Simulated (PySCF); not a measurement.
# One shape, several levels: BH4O− (SMILES [BH3-]O)

We compute a comparison of 6 runs (B2PLYP/STO-6G, M06-2X/STO-6G, wB97X-V/STO-6G, CCSDTQ/STO-6G, NEVPT2(2,2)/STO-6G, QCISD(T)/STO-6G) of BH4O−. Input form: a Python script.

The results are computed with PySCF 2.14.0.

6 further runs of the same task are left out: 6 set aside as unsound or not needed.

### 1 The system as given

BH4O− has 6 atoms, charge -1, and is taken as a singlet. SMILES: `[BH3-]O`. The shape is that of a GFN2-xTB optimisation.

Bond lengths: B1–O2 1.506 Å, B1–H3 1.247 Å, B1–H4 1.218 Å, B1–H5 1.247 Å, O2–H6 0.957 Å. Angles: B1–O2–H6 105.4°, O2–B1–H3 110.8°, O2–B1–H4 108.0°, O2–B1–H5 110.8°, H3–B1–H4 109.7°, H3–B1–H5 107.7°, H4–B1–H5 109.8°.

### 2 The energy at B2PLYP/STO-6G (run 1)

Contents of job.py:

```python
# [BH3-]O
from pyscf import gto, dft, mp

molecule = gto.M(
    atom='''
B       -0.074670      -0.173680      -0.316420
O       -0.013550       1.016190       0.603980
H        1.062740      -0.650510      -0.499740
H       -0.542300       0.195170      -1.379270
H       -0.789000      -1.072510       0.169030
H        0.356770       0.685330       1.422430
''',
    verbose=3,
    charge=-1,
    max_memory=1860,
    spin=0,
    basis='sto-6g',
)

calc0 = dft.RKS(molecule)
calc0.xc = '0.53*HF + 0.47*B88, 0.73*LYP'
calc0.grids.level = 5
calc0.conv_tol = 1e-10
calc0.kernel()
if not calc0.converged:
    calc0 = calc0.newton().run(calc0.mo_coeff, calc0.mo_occ)

pt = mp.MP2(calc0, frozen=2).run()
energy = calc0.e_tot + 0.27 * pt.e_corr
print('PT2 part  %.8f' % (0.27 * pt.e_corr))
print('E(%s) = %.9f' % ('B2PLYP', energy))
```

Launch:

```sh
OMP_NUM_THREADS=1 python job.py
```

Standard output:

```text
converged SCF energy = -101.795979726541
E(RMP2) = -101.89308726022  E_corr = -0.0971075336792382
E(SCS-RMP2) = -101.905350854583  E_corr = -0.109371128041715
PT2 part  -0.02621903
E(B2PLYP) = -101.822198761
```

It took 2.3 s on 1 thread of Arm Neoverse V2, shared host; peak memory 0.18 GiB.

### 3 The energy at M06-2X/STO-6G (run 2)

Contents of run.py:

```python
from pyscf import gto, dft

mol = gto.Mole()
mol.atom = '''
B     -0.074670    -0.173680    -0.316420
O     -0.013550     1.016190     0.603980
H      1.062740    -0.650510    -0.499740
H     -0.542300     0.195170    -1.379270
H     -0.789000    -1.072510     0.169030
H      0.356770     0.685330     1.422430
'''
mol.basis = 'sto-6g'
mol.charge = -1
mol.verbose = 3
mol.max_memory = 1860
mol.spin = 0
mol.build()

mf = dft.RKS(mol, xc='m06-2x')
mf.conv_tol = 1e-10
mf.grids.level = 5
mf.kernel()
if not mf.converged:
    mf = mf.newton().run(mf.mo_coeff, mf.mo_occ)

etot = mf.e_tot
print('Final energy', etot)
```

Launch:

```sh
OMP_NUM_THREADS=1 python run.py
```

Standard output:

```text
converged SCF energy = -101.952757865136
Final energy -101.95275786513575
```

Wall time 3 s (1 thread of Arm Neoverse V2, shared host); peak memory 0.18 GiB.

Runs 3 to 4 aren't shown in full; the table further down has their settings and results.

### 4 A single-point energy at NEVPT2(2,2)/STO-6G (run 5)

Contents of job.py:

```python
import numpy
from pyscf import gto, scf, mp, mcscf, mrpt

mol = gto.Mole()
mol.atom = '''
B   -0.074670  -0.173680  -0.316420
O   -0.013550   1.016190   0.603980
H    1.062740  -0.650510  -0.499740
H   -0.542300   0.195170  -1.379270
H   -0.789000  -1.072510   0.169030
H    0.356770   0.685330   1.422430
'''
mol.verbose = 4
mol.max_memory = 1860
mol.charge = -1
mol.basis = 'sto-6g'
mol.build()

mf = mol.RHF()
mf.conv_tol = 1e-10
mf.kernel()
if not mf.converged:
    mf = mf.newton().run(mf.mo_coeff, mf.mo_occ)

pt = mp.MP2(scf.addons.convert_to_uhf(mf)).run()
noons, natorbs = mcscf.addons.make_natural_orbitals(pt)
print('natural occupations', numpy.round(noons[:40], 4))
cas = mcscf.CASSCF(mf, 2, 2)
cas.fix_spin_(ss=0.0)
cas.natorb = True
cas.kernel(natorbs)
e_pt2 = mrpt.NEVPT(cas).kernel()
energy = cas.e_tot + e_pt2
print(f'total energy: {energy:.8f} hartree')
```

Launch:

```sh
OMP_NUM_THREADS=1 python job.py
```

Standard output:

```text
PySCF version 2.14.0

[... 56 lines left out ...]
converged SCF energy = -101.390066211639
[... 61 lines left out ...]
1-step CASSCF converged in   7 macro ( 87 JK  20 micro) steps
[... 12 lines left out ...]
CASSCF energy = -101.411505829300
[... 24 lines left out ...]
Nevpt2 Energy = -0.061332968140645
total energy: -101.47283880 hartree
```

It took 0.91 s on 1 thread of Arm Neoverse V2, shared host; peak memory 0.12 GiB.

### 5 The energy at QCISD(T)/STO-6G (run 6)

Contents of input.py:

```python
from pyscf import gto, cc

mol = gto.M(
    atom='''
B     -0.141106    -0.328208    -0.597947
O     -0.025606     1.920321     1.141357
H      2.008288    -1.229286    -0.944372
H     -1.024798     0.368818    -2.606443
H     -1.490994    -2.026750     0.319420
H      0.674198     1.295086     2.688003
''',
    verbose=3,
    max_memory=1860,
    unit='bohr',
    spin=0,
    basis='sto-6g',
    charge=-1,
)

myscf = mol.RHF()
myscf.conv_tol = 1e-10
myscf.kernel()
if not myscf.converged:
    myscf = myscf.newton().run(myscf.mo_coeff, myscf.mo_occ)

mycc = cc.QCISD(myscf, frozen=2)
mycc.kernel()
e_t = mycc.qcisd_t()
energy = mycc.e_tot + e_t
print('Final energy', energy)
```

Launch:

```sh
OMP_NUM_THREADS=1 python input.py
```

Standard output:

```text
converged SCF energy = -101.390066196836
E(QCISD) = -101.4938509278189  E_corr = -0.1037847309829116
QCISD(T) correction = -0.00071811316999461
Final energy -101.49456904098889
```

It took 0.73 s on 1 thread of Arm Neoverse V2, shared host; peak memory 0.12 GiB.

### 6 Overview of the runs

```
run               level  frozen core orbitals  nlc grid  energy (Eh)  HOMO energy (eV)  LUMO energy (eV)  HOMO–LUMO gap (eV)  wall time
  1       B2PLYP/STO-6G                     2         –  -101.822199              2.59             20.58               17.99      2.3 s
  2       M06-2X/STO-6G                     –         –  -101.952758              2.76             19.78               17.02        3 s
  3      wB97X-V/STO-6G                     –         1  -101.968555              2.10             20.96               18.85       15 s
  4       CCSDTQ/STO-6G                     2         –  -101.494645             -0.55             24.64               25.19       11 s
  5  NEVPT2(2,2)/STO-6G                     –         –  -101.472839             -0.55             24.64               25.19     0.91 s
  6     QCISD(T)/STO-6G                     2         –  -101.494569             -0.55             24.64               25.19     0.73 s
```

### 7 Summary of results

| quantity | value |
| --- | --- |
| run 6: total energy | -101.49457 Eh |
| run 6: HOMO energy (Hartree–Fock orbitals) | -0.55 eV |
| run 6: LUMO energy (Hartree–Fock orbitals) | 24.64 eV |
| run 6: HOMO–LUMO gap (to an unbound level, set by the basis) | 25.19 eV |
| run 6: correlation energy (2 core orbitals frozen) | -104.5 mEh |
| run 6: (T) correction | -0.72 mEh |
| run 6: T1 diagnostic | 0.007 |

**Reading.** Over runs 1, 2, 3 the HOMO–LUMO gap runs from 17.02 eV (M06-2X/STO-6G) to 18.85 eV (wB97X-V/STO-6G). The empty levels of an anion lie above zero and hang on the basis. Totals of different functionals can't be ranked against each other. In runs 1, 2, 3 the HOMO lies above zero, so the outermost electron may be held by the basis alone. In runs 1, 2, 3, 4, 5, 6 the basis is minimal, so the values are rough. All runs together took 32 s, the longest 15 s.
